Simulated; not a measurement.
Rock-salt HfN: cohesive energy by level of theory

No measured value is used here.

```csv
level (code),value (eV/atom),cell (Å³/atom)
LDA,8.79,11.15
PBE,7.50,11.76
PBEsol,8.13,11.40
r²SCAN,7.45,11.58
B3LYP (VWN-RPA form),6.74,11.87
HSE06,7.27,11.55
PBE0,7.24,11.55
Hartree–Fock,4.20,12.01
```

Free atoms are spin-polarised, in the lowest state found; at levels without +SOC their spin–orbit coupling is left out.  Density-functional levels without +SOC have no spin–orbit coupling, which shifts binding energies of heavy elements. B3LYP (VWN-RPA form), HSE06, PBE0, Hartree–Fock: the free atom's electronic state is in doubt. Each level is taken at its own relaxed cell. Cutoffs and k meshes differ between the levels. The program's density-functional and Hartree–Fock values are scalar-relativistic unless marked +SOC, with PAW data made under PBE.

The program is an electronic-structure code.
